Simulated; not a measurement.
A made-up structure of C4H3N, closed shell:

```xyz
8
angstrom
C -0.5304 -0.8287 1.1521
C -0.0258 -0.0395 0.0551
C 0.3960 0.6197 -0.8611
C 1.2796 1.9986 -2.7788
N 0.8747 1.3669 -1.9003
H -0.4563 -0.2740 2.0906
H 0.0412 -1.7544 1.2541
H -1.5790 -1.0886 0.9883
```

It is relaxed with PBE-D4/def2-SVP and then PBE0-D4/def2-TZVP. Atoms count as bonded within 1.22 times the sum of their covalent radii (H–H: 0.88 Å). The end point is not checked to be a true minimum.

Does its bonding change? (Judge from chemistry; the calculation decides.)

The calculation gives: No: no bond forms or breaks.

Where it ends: The first stage lowers the energy by 0.21 eV in 4 steps. It ends as C₄H₃N ([C][N][C][C][CH3]):
```xyz
8
angstrom
C -0.5256 -0.8214 1.1419
C -0.0196 -0.0305 0.0425
C 0.4011 0.6271 -0.8717
C 1.2695 1.9837 -2.7578
N 0.8580 1.3409 -1.8641
H -0.4530 -0.2690 2.0819
H 0.0439 -1.7480 1.2466
H -1.5743 -1.0826 0.9806
```

Labels in which every atom is bracketed show which atoms are joined, not bond orders.

For scale, one of the runs: PBE0-D4/def2-TZVP relaxation, 173 basis functions, launched by `dft run in.yaml --threads 2 --pin off --events-out ev --progress --plain --max-ram 4352MiB`. The run took about 24 s on 2 CPU threads of an Intel Xeon Platinum 8259CL (shared host).
